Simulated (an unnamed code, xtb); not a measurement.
**Relaxing a trial structure of C2H2F3+**

The starting geometry of this gas-phase singlet has its atoms placed at random.

```xyz
7

C    -0.0688   -0.0538   -1.9542
C     0.0355   -0.6993    0.3308
F     0.2649   -1.8121   -0.3484
F     0.8502   -0.9364   -1.2330
F    -0.0398    0.1365    1.9807
H    -1.1977   -0.7459   -1.8164
H    -1.1433    0.1596   -0.9636
```

**Question.** Guess where an optimisation with r2SCAN-D4/def2-SVP ends from this start.

**Answer.** It falls apart into CHF2 + CHF (formulas without charges). Distances that change by over a tenth: C1–F4 (1.46 → 1.31 Å), C1–H6 (1.33 → 1.13 Å), F3–F4 (1.38 → 2.57 Å). Contacts that close: C2–F5 (1.85 → 1.25 Å), C2–H7 (1.95 → 1.10 Å).

The energy falls by 18.28 eV over 45 steps:

```json
{"step": "1", "E − E(last) (eV)": "18.275"}
{"step": "6", "E − E(last) (eV)": "1.385"}
{"step": "11", "E − E(last) (eV)": "0.394"}
{"step": "16", "E − E(last) (eV)": "0.133"}
{"step": "21", "E − E(last) (eV)": "0.068"}
{"step": "25", "E − E(last) (eV)": "0.065"}
{"step": "30", "E − E(last) (eV)": "0.054"}
{"step": "35", "E − E(last) (eV)": "0.034"}
{"step": "40", "E − E(last) (eV)": "0.003"}
{"step": "45", "E − E(last) (eV)": "0.000"}
```

Final geometry (Å):

```yaml
atoms:
  - { symbol: C, position_ang: [0.0228, -0.0295, -2.5628] }
  - { symbol: C, position_ang: [-0.3240, -0.7371, 0.5577] }
  - { symbol: F, position_ang: [-0.4032, -1.8131, -0.0909] }
  - { symbol: F, position_ang: [-0.0852, 0.4171, -1.3338] }
  - { symbol: F, position_ang: [0.7844, -0.4676, 1.0727] }
  - { symbol: H, position_ang: [-0.0665, -1.1530, -2.4707] }
  - { symbol: H, position_ang: [-1.2273, -0.1682, 0.8238] }
```

From the same start GFN2-xTB ends elsewhere, at `FC[C+](F)F`.

From so rough a start the end depends on the optimiser's path, so another program may land elsewhere. No frequencies were run, so the end isn't proven a minimum. Run with the unnamed code, 3.1 min on 1 thread of Arm Neoverse N1 (shared host).
